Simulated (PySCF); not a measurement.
Match the calculated data to a structure.

All candidates are C3H5ClO.

| technique | computed result |
| --- | --- |
| Rotational structure | rotational constants A, B, C: 7.541, 2.740, 2.036 GHz [PBE0-D3(BJ)/def2-SVP] |
| 13C NMR | chemical shifts (computed TMS as zero) by class: 151.2 (1 C), 99.1 (1 C), 61.7 (1 C) ppm [GIAO PBE/pcSseg-2] |
| XPS | Cl2p3/2 206.3, C1s 291.5, C1s 292.3, C1s 292.6, O1s 539.4, Cl1s 2828.9 eV [ΔSCF SCAN, pcX-2 on the ionised atom, pcseg-1 elsewhere, spin-free X2C, 2p3/2 from a spin–orbit splitting computed afterwards within the 2p shell] |
| UV, first state | lowest singlet excitation: 6.03 eV (206 nm, f = 0.002) [TDDFT wB97X-D/def2-SVPD] |
| NMR, other nuclei | isotropic shieldings of nuclei other than C and H, by class: 205 (1 O), 773 (1 Cl) ppm [GIAO PBE/pcSseg-2] |
| Polarisability | 56.1 au [wB97X-D/def2-SVPD] |
| Dipole | 0.78 D [wB97X-D/def2-SVPD] |

Electronic properties: PySCF, gas phase, density fitting. Levels stand in brackets. The structure is a single PBE0-D3(BJ)/def2-SVP conformer in the gas phase; no vibrational or solvent corrections. NMR classes are plain means over equivalent atoms (diastereotopic ones count apart unless rotation or inversion swaps them), as if these changed places fast.

Task: Which candidate is it?
A. `C=C(Cl)OC`
B. `ClC1COC1`
C. `CO/C=C\Cl`

Result: C. It is `CO/C=C\Cl`. Numbering: `[CH3:1][O:2]/[CH:3]=[CH:4]\[Cl:5]`. Its formula, C3H5ClO, gives 1 degree of unsaturation: 0 rings and 1 π bond in the structure found. 3 carbons fall into 3 classes; from least to most shielded: vinylic carbon bearing oxygen [C3] (151.2 ppm), vinylic C–Cl carbon [C4] (99.1 ppm), methoxy carbon [C1] (61.7 ppm). The other shieldings belong to: 205 ppm, ether oxygen [O2]; 773 ppm, vinyl chlorine [Cl5]. The core levels belong to: Cl2p3/2 206.3 eV, vinyl chlorine [Cl5]; C1s 291.5 eV, vinylic C–Cl carbon [C4]; C1s 292.3 eV, vinylic carbon bearing oxygen [C3]; C1s 292.6 eV, methoxy carbon [C1]; O1s 539.4 eV, ether oxygen [O2]; Cl1s 2828.9 eV, vinyl chlorine [Cl5]. The hole state at 292.3 eV has ⟨S²⟩ = 0.84 against 0.75, so that value is less sure. The optimised geometry has point group Cs and is an asymmetric top.

The others, at the same levels:
- `C=C(Cl)OC` fails: its computed 13C shifts are 166.6 (1 C), 96.4 (1 C), 60.6 (1 C) ppm, lowest singlet excitation is 6.43 eV (193 nm, f = 0.045) (against 6.03 eV) and rotational constant A is 5.354 GHz (against 7.541 GHz).
- `ClC1COC1` fails: it has 2 carbon classes against 3; its computed 13C shifts are 88.8 (2 C), 57.7 (1 C) ppm, core binding energies are Cl2p3/2 206.2, C1s 292.6 (×2), C1s 292.6, O1s 538.6, Cl1s 2828.8 eV and lowest singlet excitation is 7.22 eV (172 nm, f = 0.001) (against 6.03 eV).

Each candidate is one conformer, not necessarily the lowest. Dipoles, sizes and rotational constants follow the conformer. The torsions of the flexible species, by atom-mapped SMILES:
- `[CH3:1][O:2]/[CH:3]=[CH:4]\[Cl:5]`: C1–O2–C3–C4 0°
- `[CH2:1]=[C:2]([Cl:3])[O:4][CH3:5]`: C1–C2–O4–C5 133°

Timing: 10 timed runs behind this (inputs of 10 atoms) took 16 to 60 s of wall time each (median 38 s), on one thread (processor not recorded). Of these: PBE0-D3(BJ)/def2-SVP geometry optimisation (2 runs), 16 to 48 s each; PBE/pcSseg-2 NMR shielding (3 runs), 32 to 59 s each; TDDFT wB97X-D/def2-SVPD (3 runs), 27 to 60 s each. This isn't a like-for-like benchmark.
